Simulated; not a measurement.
Reaction (substitution at a C–O bond): `OC1CCCC1` + NH₃ → `NC1CCCC1` + H₂O

Gas-phase electronic energies from the program, PBE0-D4/def2-TZVP geometries. CCSD(T)/CBS is the MP2 limit (def2-TZVPP, def2-QZVPP) plus CCSD(T) − MP2 in def2-TZVPP, frozen cores. This one scheme is used for every species. Each species was taken in one conformer, which may not be the lowest.

`OC1CCCC1`:

```xyz
16

O     0.997   -1.356   -1.318
C     0.575   -1.059    0.003
C    -0.948   -0.872    0.106
C    -1.199    0.650    0.171
C     0.170    1.298   -0.063
C     1.144    0.268    0.497
H     0.712   -0.642   -1.895
H     0.925   -1.906    0.596
H    -1.426   -1.344   -0.755
H    -1.340   -1.372    0.994
H    -1.949    0.986   -0.546
H    -1.567    0.927    1.163
H     0.351    1.446   -1.135
H     0.262    2.281    0.403
H     1.113    0.291    1.592
H     2.181    0.405    0.185
```

NH₃:

Cartesian coordinates in Å:
```
N -0.070 -0.228 -0.149
H 0.704 -0.412 0.476
H 0.207 0.540 -0.747
H -0.840 0.101 0.420
```

`NC1CCCC1`:

Cartesian coordinates in Å:
```
N 0.943 1.035 1.788
C 0.707 0.298 0.563
C -0.152 -0.967 0.633
C -0.470 -1.261 -0.829
C -0.575 0.127 -1.503
C -0.029 1.134 -0.481
H 1.425 0.459 2.466
H 0.059 1.307 2.205
H 1.689 0.020 0.158
H -1.068 -0.735 1.189
H 0.344 -1.795 1.146
H 0.349 -1.833 -1.275
H -1.374 -1.860 -0.955
H -1.607 0.361 -1.773
H -0.001 0.151 -2.431
H -0.852 1.657 0.020
H 0.610 1.901 -0.920
```

H₂O:

```xyz
3

O    -0.023   -0.158   -0.355
H     0.220   -0.595    0.463
H    -0.198    0.753   -0.108
```

```csv
level,ΔE (kcal/mol)
MP2/def2-TZVPP,-2.8
CCSD(T)/def2-TZVPP,-1.9
```

Q: What does CCSD(T)/CBS give? (An estimate is asked.)

A: the program gave: -2.6 kcal/mol. The listed levels differ from it by -0.2, 0.7 kcal/mol.

Largest T1 diagnostic among the species: 0.010.

Leaving LDA and LC-ωPBE aside and taking each functional with its dispersion term where it has one, the values, not all of them listed here, spread over 1.8 kcal/mol, from PBE-QIDH to B97M-V. From BLYP to BHLYP (50 % exact exchange), in def2-TZVPP and without D4, ΔE moves by −1.0 kcal/mol. In def2-TZVPP, CCSD(T) changes the Hartree–Fock value by −0.8 kcal/mol (the triples alone add +0.1 kcal/mol) and MP2 changes it by −1.7 kcal/mol.

CCSD(T)/CBS has its own doubt, a few kJ/mol and more with outer-core shells, so smaller differences from it don't rank the levels.

Wall-clock times of runs on species here (3 to 17 atoms): PBE0-D4/def2-TZVPP single point (4 runs), 0.2 to 6 s each on 2 threads, plus one NVIDIA H100 GPU for 2 of the runs; LC-wPBE/def2-TZVPP single point (3 runs), 0.75 to 5.5 s each on 2 threads, plus one NVIDIA H100 GPU for 2 of the runs; PBE0-D4/def2-TZVP vibrational analysis (3 runs), 0.8 s to 1.7 min each on 2 threads, plus one NVIDIA H100 GPU for one of the runs; PBE0-D4/def2-TZVP relaxation (4 runs), 0.8 to 30 s each on 2 threads, plus one NVIDIA H100 GPU for 2 of the runs. The processor was AMD EPYC 7R13 (where recorded). Some hosts and some GPUs were shared, and the program was a development build.
